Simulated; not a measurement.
Basis sets compared for C4H2⁺. Charge 1, multiplicity 2. Geometry PBE-D4/def2-TZVP. The program on 4 threads of Arm Neoverse V2 on a shared host; times are rough, and most runs start from earlier orbitals.

Cartesian coordinates in Å:
```
C 0.1571 -0.6377 -0.0965
C -0.4508 1.8306 0.2773
C 0.4507 -1.8306 -0.2774
C -0.1570 0.6377 0.0967
H -0.7067 2.8695 0.4346
H 0.7066 -2.8695 -0.4347
```

The structure comes from a short search, and lower isomers may exist.

```csv
level,functions,energy (Eh),HOMO (eV),LUMO (eV),wall time
PBE-D4/def2-SVP,66,-152.8179,-13.32,-13.03,1.9 s
PBE0-D4/def2-SVP,66,-152.8165,-14.43,-12.01,2.6 s
```

(1) Estimate the rows for PBE-D4/def2-TZVP (with forces), PBE0-D4/def2-TZVP.

Results:

(1) 
```tsv
level	functions	energy (Eh)	HOMO (eV)	LUMO (eV)	wall time
PBE-D4/def2-TZVP (with forces)	136	-152.9861	-13.27	-12.95	10 s
PBE0-D4/def2-TZVP	136	-152.9844	-14.35	-11.89	4.3 s
```
